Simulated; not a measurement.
**Which isomer of CH5B2 gives these data?**

These gas-phase data were calculated for one isomer of CH5B2 at B3LYP-D3(BJ)/6-311G** (harmonic, unscaled wavenumbers; equilibrium rotational constants with average atomic masses):

| Property | Result |
| --- | --- |
| rotational constants | 43.22, 9.286, 8.101 GHz |
| all wavenumbers above 1500 cm⁻¹ | 3071, 2626, 2620, 2561, 2549 |

Candidates:

(1) `B[B]C`, a doublet
(2) `B[CH]B`, a doublet

Problem. Which candidate do the data belong to?

Solution. Candidate (2). 4 modes lie between 2350 and 2900 cm⁻¹, one for each B–H bond, while (1) has 2.

The same quantities for all candidates:

```
     rotational constants (GHz)   wavenumbers above 1500 cm⁻¹  E above the lowest, B3LYP-D3(BJ)/6-311G** (kcal/mol)
(1)         95.63, 6.625, 6.449  3069, 3056, 2998, 2614, 2555                                                   0.0
(2)         43.22, 9.286, 8.101  3071, 2626, 2620, 2561, 2549                                                   7.1
```

Each candidate is one conformer. Open shells are spin-unrestricted. Programs: an electronic-structure code.

Timing: 4 timed runs behind this (inputs of 8 atoms) took 26 s to 2.2 min of wall time each, on 2 threads of AMD EPYC (Zen 3). Launch command: `dft run input.yaml --threads 2 --pin off --max-ram 4350MiB --events-out events.jsonl --progress --plain --runs-dir runs`. The hosts were shared, and the program was a development build.
